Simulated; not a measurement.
Two isomers of C2H2FNO: A = `N#COCF`, B = `N=C(F)C=O`.

Gas-phase electronic energies from the program, PBE0-D4/def2-TZVP geometries. CBS: MP2 limit from def2 TZ/QZ plus the TZ coupled-cluster correction, frozen cores. This one scheme is used for every species. DFT in def2-TZVPP. B3LYP here is the variant with VWN-RPA as its local correlation; programs differ in this. Each species was taken in one conformer, which may not be the lowest.

Task: Which is lower in electronic energy at CCSD(T)/CBS, and by how much? (Estimate.)

Result: The calculation gave: B, by 49.8 kJ/mol.

Task: Give E(B) − E(A) in kJ/mol with HF/def2-TZVPP, MP2/def2-TZVPP, CCSD/def2-TZVPP, ωB97M-V, B2PLYP, CCSD(T)/def2-TZVPP, B3LYP-D4. (Estimate.)

Result: Computed: HF/def2-TZVPP -38.2, MP2/def2-TZVPP -38.7, CCSD/def2-TZVPP -44.0, ωB97M-V -54.3, B2PLYP -48.4, CCSD(T)/def2-TZVPP -46.7, B3LYP-D4 -56.7. None reverses the order clearly.

Largest T1 diagnostic: 0.015.

From PBE to PBE0 (25 % exact exchange), in def2-TZVPP and without D4, E(B) − E(A) moves by +5.4 kJ/mol.

Wall-clock times of runs on species here (7 atoms): PBE0-D4/def2-TZVPP single point (2 runs), 1.8 to 2.5 s each; PBE0-D4/def2-TZVP vibrational analysis, 91 s. They ran on 2 threads of AMD EPYC 7R13 or Arm Neoverse V1. The hosts were shared with other jobs. The program was a development build.
